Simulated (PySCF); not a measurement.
First SCF of a structure search on singlet CCl₃⁺, at a hand-made T-shaped geometry. PySCF input:

```python
from pyscf import gto, scf, dft
mol = gto.M(atom='''
C      0.000000     0.000000     0.000000
Cl     0.000000     0.000000     1.705200
Cl     1.704200     0.000000     0.059500
Cl    -1.704200     0.000000     0.059500''',
    basis={'C': 'def2-TZVP', 'Cl': 'def2-TZVP'},
    charge=1, spin=0)
mf = dft.RKS(mol, xc='PBE0')
mf.grids.atom_grid = (50, 194)
aux = {'C': 'def2-universal-JKFIT', 'Cl': 'def2-universal-JKFIT'}
mf = mf.density_fit(auxbasis=aux)
mf.conv_tol = 1e-08
mf.diis_space = 10
mf.max_cycle = 60
mf.init_guess = 'minao'
mf.verbose = 4
mf.kernel()
```

Excerpt of the output (cycles and frontier levels):

```
init E= -1418.92374697803
  HOMO = -0.271729441065155  LUMO = -0.141121011738548  gap/eV = 3.55404
cycle= 1 E= -1417.53644183394  delta_E= 1.39  |g|= 0.804  |ddm|= 2.05
  HOMO = -0.530646628187288  LUMO = -0.502632623515055  gap/eV = 0.76230
cycle= 2 E= -1415.92508165272  delta_E= 1.61  |g|= 2.66  |ddm|= 2.53
  HOMO = -0.521961138443217  LUMO = -0.43894523255036  gap/eV = 2.25898
cycle= 3 E= -1417.70496859873  delta_E= -1.78  |g|= 0.268  |ddm|=  2.3
  HOMO = -0.480715849031384  LUMO = -0.390392393468806  gap/eV = 2.45783
cycle= 4 E= -1417.7134398544  delta_E= -0.00847  |g|= 0.198  |ddm|= 0.38
  HOMO = -0.500424852775904  LUMO = -0.390197662988385  gap/eV = 2.99943
cycle= 5 E= -1417.72373679259  delta_E= -0.0103  |g|= 0.0244  |ddm|= 0.179
  HOMO = -0.502016858742937  LUMO = -0.389470241790556  gap/eV = 3.06255
cycle= 6 E= -1417.72384249227  delta_E= -0.000106  |g|= 0.00909  |ddm|= 0.0228
  HOMO = -0.501820440148197  LUMO = -0.388661058706841  gap/eV = 3.07922
cycle= 7 E= -1417.72386372295  delta_E= -2.12e-05  |g|= 0.00148  |ddm|= 0.00894
  HOMO = -0.501750648924062  LUMO = -0.388582036396695  gap/eV = 3.07947
cycle= 8 E= -1417.7238642384  delta_E= -5.15e-07  |g|= 0.000345  |ddm|= 0.0011
  HOMO = -0.5017516511531  LUMO = -0.388571021471279  gap/eV = 3.07980
cycle= 9 E= -1417.72386427194  delta_E= -3.35e-08  |g|= 9e-05  |ddm|= 0.000437
  HOMO = -0.501760275920166  LUMO = -0.388575454081082  gap/eV = 3.07992
cycle= 10 E= -1417.72386427488  delta_E= -2.94e-09  |g|= 1.98e-05  |ddm|= 0.000137
  HOMO = -0.501760132088084  LUMO = -0.388576684149772  gap/eV = 3.07988
Extra cycle  E= -1417.72386427489  delta_E= -1.14e-11  |g|= 2.41e-05  |ddm|= 3.73e-05
converged SCF energy = -1417.72386427489
```

No lower solution of this spin was found by a stability analysis within the restricted form, which does not test spin polarisation.

The search for the lowest solution, with the stability check, took 8 s on 4 threads of a shared Arm Neoverse V2 host, with 142 basis functions; the process peaked at 0.44 GiB. Launch command: `OMP_NUM_THREADS=4 python axn.py task.json out`.
